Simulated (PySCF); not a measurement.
# HNO3 (peroxynitrous acid) at 5 levels

Aim: a comparison of 5 runs (B2PLYP/6-311+G**, CAM-B3LYP/6-311+G**, wB97M-V/6-311+G**, wB97X/6-311+G**, SCS-MP2/6-311+G**) of HNO3 (peroxynitrous acid). Input form: a Python script.

The results are computed with PySCF 2.14.0.

1 further run of the same task is left out (set aside as unsound or not needed). Runs told in other sessions of the task aren't counted.

## (1) The system as given

HNO3: 5 atoms, total charge 0, spin state singlet. SMILES: `O=NOO`. The shape is that of a GFN2-xTB optimisation. This is one conformer, not always the lowest.

Bond lengths: O1–N2 1.201 Å, N2–O3 1.273 Å, O3–O4 1.436 Å, O4–H5 0.984 Å. Angles: O1–N2–O3 119.9°, N2–O3–O4 119.3°, O3–O4–H5 102.4°.

## (2) A single-point energy at B2PLYP/6-311+G(d,p) (run 1)

File geometry.xyz:

```xyz
5
HNO3
O      0.065910    -0.913420     1.047340
N     -0.887330    -0.616080     0.379900
O     -0.768700     0.249290    -0.545570
O      0.510450     0.860430    -0.776300
H      1.079670     0.419780    -0.105350
```

File job.py:

```python
from pyscf import gto, dft, mp

mol = gto.Mole()
mol.atom = 'geometry.xyz'
mol.verbose = 4
mol.max_memory = 1860
mol.basis = '6-311+g**'
mol.build()

mf = dft.RKS(mol, xc='0.53*HF + 0.47*B88, 0.73*LYP')
mf.grids.level = 5
mf.conv_tol = 1e-10
mf.kernel()
if not mf.converged:
    mf = mf.newton().run(mf.mo_coeff, mf.mo_occ)

pt = mp.MP2(mf, frozen=4).run()
etot = mf.e_tot + 0.27 * pt.e_corr
print('PT2 part  %.8f' % (0.27 * pt.e_corr))
print('E(%s) = %.9f' % ('B2PLYP', etot))
```

On the command line:

```
$ OMP_NUM_THREADS=1 python job.py
```

What it wrote:

```text
PySCF version 2.14.0

[... 79 lines left out ...]
converged SCF energy = -280.431595553306
[... 1 line left out ...]
******** <class 'pyscf.mp.mp2.RMP2'> ********
nocc = 12, nmo = 90
frozen orbitals 4
E(RMP2) = -281.428278499146  E_corr = -0.996682945839909
E(SCS-RMP2) = -281.389855190268  E_corr = -0.95825963696269
E_corr(same-spin) = -0.274338343898309
E_corr(oppo-spin) = -0.7223446019416
PT2 part  -0.26910440
E(B2PLYP) = -280.700699949
```

Run time: 14 s. Hardware: 1 thread of Arm Neoverse V2, shared host; peak memory 0.46 GiB.

## (3) The energy at CAM-B3LYP/6-311+G(d,p) (run 2)

File calc.py:

```python
# peroxynitrous acid
from pyscf import gto, dft

mol = gto.M(
    atom='''
O        0.065910      -0.913420       1.047340
N       -0.887330      -0.616080       0.379900
O       -0.768700       0.249290      -0.545570
O        0.510450       0.860430      -0.776300
H        1.079670       0.419780      -0.105350
''',
    verbose=3,
    basis='6-311+g**',
    max_memory=1860,
    spin=0,
)

calc0 = dft.RKS(mol, xc='cam-b3lyp')
calc0.grids.level = 5
calc0.conv_tol = 1e-10
calc0.kernel()
if not calc0.converged:
    calc0 = calc0.newton().run(calc0.mo_coeff, calc0.mo_occ)

etot = calc0.e_tot
print('E = %.10f Eh' % etot)
```

On the command line:

```
$ OMP_NUM_THREADS=1 python calc.py
```

What it wrote:

```text
converged SCF energy = -280.826651372679
E = -280.8266513727 Eh
```

Wall time 20 s (1 thread of Arm Neoverse V2, shared host); peak memory 0.46 GiB.

Runs 3 to 4 aren't shown in full; the table further down has their settings and results.

## (4) The energy at SCS-MP2/6-311+G(d,p) (run 5)

File job.py:

```python
from pyscf import gto, scf, mp

mol = gto.M(
    atom='''
O      0.065910    -0.913420     1.047340
N     -0.887330    -0.616080     0.379900
O     -0.768700     0.249290    -0.545570
O      0.510450     0.860430    -0.776300
H      1.079670     0.419780    -0.105350
''',
    verbose=3,
    max_memory=1860,
    basis='6-311+g**',
)

mf = scf.RHF(mol)
mf.conv_tol = 1e-10
mf.kernel()
if not mf.converged:
    mf = mf.newton().run(mf.mo_coeff, mf.mo_occ)

pt = mp.MP2(mf, frozen=4).run()
e_tot = mf.e_tot + 1.2 * pt.e_corr_os + pt.e_corr_ss / 3
print('E(%s) = %.9f' % ('SCS-MP2', e_tot))
```

On the command line:

```
$ OMP_NUM_THREADS=1 python job.py
```

What it wrote:

```text
converged SCF energy = -279.470260277731
E(RMP2) = -280.258961893335  E_corr = -0.788701615603238
E(SCS-RMP2) = -280.230774851767  E_corr = -0.760514574035303
E(SCS-MP2) = -280.230774852
```

Wall time 2 s (1 thread of Arm Neoverse V2, shared host); peak memory 0.23 GiB.

## (5) The series

| run | level | frozen core orbitals | nlc grid | energy (Eh) | dipole moment (D) of the reference | HOMO energy (eV) | LUMO energy (eV) | wall time |
| --- | --- | --- | --- | --- | --- | --- | --- | --- |
| 1 | B2PLYP/6-311+G** | 4 | – | -280.700700 | 0.96 | -10.70 | -0.91 | 14 s |
| 2 | CAM-B3LYP/6-311+G** | – | – | -280.826651 | 0.94 | -10.59 | -1.36 | 20 s |
| 3 | wB97M-V/6-311+G** | – | 1 | -280.845499 | 0.92 | -11.50 | -0.08 | 65 s |
| 4 | wB97X/6-311+G** | – | – | -280.845560 | 0.93 | -11.55 | -0.14 | 21 s |
| 5 | SCS-MP2/6-311+G** | 4 | – | -280.230775 | 0.99 | -13.40 | 2.07 | 2 s |

## (6) Results

```
                                          quantity          value
                               run 5: total energy  -280.23077 Eh
       run 5: dipole moment (Hartree–Fock density)         0.99 D
        run 5: HOMO energy (Hartree–Fock orbitals)      -13.40 eV
        run 5: LUMO energy (Hartree–Fock orbitals)        2.07 eV
      run 5: HOMO–LUMO gap (Hartree–Fock orbitals)       15.47 eV
run 5: correlation energy (4 core orbitals frozen)     -760.5 mEh
```

What this shows: Over runs 1, 2, 3, 4 the dipole moment (its size) runs from 0.92 D (wB97M-V/6-311+G**) to 0.96 D (B2PLYP/6-311+G**). A double hybrid's value is that of its SCF part. Over runs 1, 2, 3, 4 the HOMO–LUMO gap runs from 9.23 eV (CAM-B3LYP/6-311+G**) to 11.43 eV (wB97M-V/6-311+G**). Totals of different functionals can't be ranked against each other. All runs together took 2 min, the longest 65 s.
